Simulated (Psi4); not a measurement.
**C2H4N+ (SMILES CC#[NH+]) at PBE/6-31G(d) (spherical functions, sweep point 4)**

What is the vertical ionisation energy of C2H4N+ at PBE/6-31G* (spherical functions, sweep point 4)? 

The results are computed with Psi4 1.11.

## Step 1: The system as given

C2H4N+: 7 atoms, total charge +1, spin state singlet. SMILES: `CC#[NH+]`. The shape is that of a GFN2-xTB optimisation.

Bond lengths: C1–C2 1.386 Å, C2–N3 1.148 Å, C1–H4 1.095 Å, C1–H5 1.095 Å, C1–H6 1.095 Å, N3–H7 1.002 Å. Angles: C1–C2–N3 179.8°, C2–C1–H4 110.0°, C2–C1–H5 110.2°, C2–C1–H6 110.2°, C2–N3–H7 179.6°, H4–C1–H5 108.8°, H4–C1–H6 108.8°, H5–C1–H6 108.8°.

## Step 2: The energy at PBE/6-31G(d) (spherical functions, sweep point 4)

calc.inp reads:

```
memory 1600 MB

molecule mol {
  1 1
  C     -0.685640     0.519420    -0.277750
  C      0.367920    -0.273690     0.149730
  N      1.239250    -0.933880     0.500800
  H     -1.494910    -0.109310    -0.664790
  H     -0.352000     1.194970    -1.072680
  H     -1.070300     1.117170     0.555560
  H      1.995680    -1.514690     0.809120
  symmetry c1
}

set {
  basis                6-31G*
  reference            rks
  puream               true
  scf_type             pk
  dft_radial_points    99
  dft_spherical_points 590
}

e, wfn = energy("pbe", return_wfn=True)
```

The run is started by

```
$ psi4 -n 1 calc.inp calc.out
```

calc.out (excerpt; [...] marks lines left out):

```text
[...]
  Running in c1 symmetry.
[...]
  Nuclear repulsion =   66.184252515091089
[...]
  Multiplicity = 1
[...]
  Nalpha       = 11
  Nbeta        = 11
[...]
    Number of basis functions: 50
[...]
   @RKS iter   1:  -132.69494464333158    1.42448e-01   1.27022e-02 ADIIS/DIIS
[...]
   @RKS iter   9:  -132.88674230758198   -2.22872e-09   1.34997e-07 DIIS
[...]
    Orbital Energies [Eh]
    ---------------------
    Doubly Occupied:
       1A    -14.322109     2A    -10.264456     3A    -10.151699
       4A     -1.151255     5A     -0.964167     6A     -0.853738
       7A     -0.693836     8A     -0.659152     9A     -0.659092
      10A     -0.577327    11A     -0.577308
[...]
  @RKS Final Energy:  -132.88674230758198
   => Energetics <=
    Nuclear Repulsion Energy =             66.1842525150910888
    One-Electron Energy =                -302.9736396050313374
    Two-Electron Energy =                 122.6594767788219684
    DFT Exchange-Correlation Energy =     -18.7568319964636956
    Empirical Dispersion Energy =           0.0000000000000000
    VV10 Nonlocal Energy =                  0.0000000000000000
    Total Energy =                       -132.8867423075819829
[...]
 Multipole Moments:
 ------------------------------------------------------------------------------------
     Multipole            Electronic (a.u.)      Nuclear  (a.u.)        Total (a.u.)
 ------------------------------------------------------------------------------------
 L = 1.  Multiply by 2.5417464519 to convert [e a0] to [Debye]
 Dipole X            :          2.1622544           -1.9917418            0.1705126
 Dipole Y            :         -1.6251592            1.4888568           -0.1363023
 Dipole Z            :          0.8763501           -0.8056220            0.0707281
 Magnitude           :                                                    0.2294675
[...]
```

Run time: 4.8 s. Hardware: 1 thread of AMD EPYC 9R45 (Zen 5), shared host; peak memory 0.77 GiB.

## Step 3: Doublet [C2H4N]2+

job.in reads:

```
memory 1600 mb

molecule {
  2 2
  C     -0.685640     0.519420    -0.277750
  C      0.367920    -0.273690     0.149730
  N      1.239250    -0.933880     0.500800
  H     -1.494910    -0.109310    -0.664790
  H     -0.352000     1.194970    -1.072680
  H     -1.070300     1.117170     0.555560
  H      1.995680    -1.514690     0.809120
  units angstrom
  symmetry c1
}

set globals {
  basis 6-31G*
  reference uks
  puream true
  scf_type pk
  dft_radial_points 99
  dft_spherical_points 590
  maxiter 150
}

e, wfn = energy("pbe", return_wfn=True)
```

The run is started by

```
$ psi4 job.in job.out -n 1
```

job.out (excerpt; [...] marks lines left out):

```text
[...]
  Running in c1 symmetry.
[...]
  Nuclear repulsion =   66.184252515091089
[...]
  Multiplicity = 2
[...]
  Nalpha       = 11
  Nbeta        = 10
[...]
    Number of basis functions: 50
[...]
   @UKS iter   1:  -132.05876152222544    7.78631e-01   8.97137e-03 ADIIS/DIIS
[...]
   @UKS iter  12:  -132.16453258763462   -5.86564e-09   9.37608e-07 DIIS
[...]
   @S^2 Observed:                7.560712675E-01
[...]
    Orbital Energies [Eh]
    ---------------------
    Alpha Occupied:
       1A    -14.673543     2A    -10.590766     3A    -10.473165
       4A     -1.490547     5A     -1.277052     6A     -1.158240
       7A     -1.004555     8A     -0.985990     9A     -0.961302
      10A     -0.914846    11A     -0.882243
    Alpha Virtual:
      12A     -0.606418    13A     -0.586566    14A     -0.422846
      15A     -0.363578    16A     -0.330398    17A     -0.320865
      18A     -0.313208    19A     -0.208142    20A     -0.062920
      21A     -0.032241    22A     -0.020620    23A      0.084170
      24A      0.097547    25A      0.178069    26A      0.195459
[...]
  @UKS Final Energy:  -132.16453258763462
   => Energetics <=
    Nuclear Repulsion Energy =             66.1842525150910888
    One-Electron Energy =                -295.7491355506983268
    Two-Electron Energy =                 115.7831772891833282
    DFT Exchange-Correlation Energy =     -18.3828268412107221
    Empirical Dispersion Energy =           0.0000000000000000
    VV10 Nonlocal Energy =                  0.0000000000000000
    Total Energy =                       -132.1645325876346249
[...]
 Multipole Moments:
 ------------------------------------------------------------------------------------
     Multipole            Electronic (a.u.)      Nuclear  (a.u.)        Total (a.u.)
 ------------------------------------------------------------------------------------
 L = 1.  Multiply by 2.5417464519 to convert [e a0] to [Debye]
 Dipole X            :          1.7149638           -1.9917418           -0.2767780
 Dipole Y            :         -1.4042496            1.4888568            0.0846072
 Dipole Z            :          0.6899987           -0.8056220           -0.1156233
 Magnitude           :                                                    0.3116620
[...]
```

Run time: 8.4 s. Hardware: 1 thread of AMD EPYC 9R45 (Zen 5), shared host; peak memory 0.76 GiB.

## Step 4: What came out

Level: PBE/6-31G* (spherical functions, sweep point 4).

```
                                             quantity          value
                         singlet C2H4N+: total energy  -132.88674 Eh
                          singlet C2H4N+: HOMO energy      -15.71 eV
                          singlet C2H4N+: LUMO energy       -7.85 eV
                        singlet C2H4N+: HOMO–LUMO gap        7.86 eV
                      doublet [C2H4N]2+: total energy  -132.16453 Eh
doublet [C2H4N]2+: HOMO energy (highest over α and β)      -23.71 eV
 doublet [C2H4N]2+: LUMO energy (lowest over α and β)      -23.58 eV
                              doublet [C2H4N]2+: ⟨S²⟩          0.756
 vertical ionisation energy (to the doublet dication)      19.652 eV
```

What this shows: Removing an electron at fixed nuclei costs 19.65 eV (453 kcal/mol). −ε(HOMO) before ionisation, 15.71 eV, is 3.94 eV below this ionisation energy.
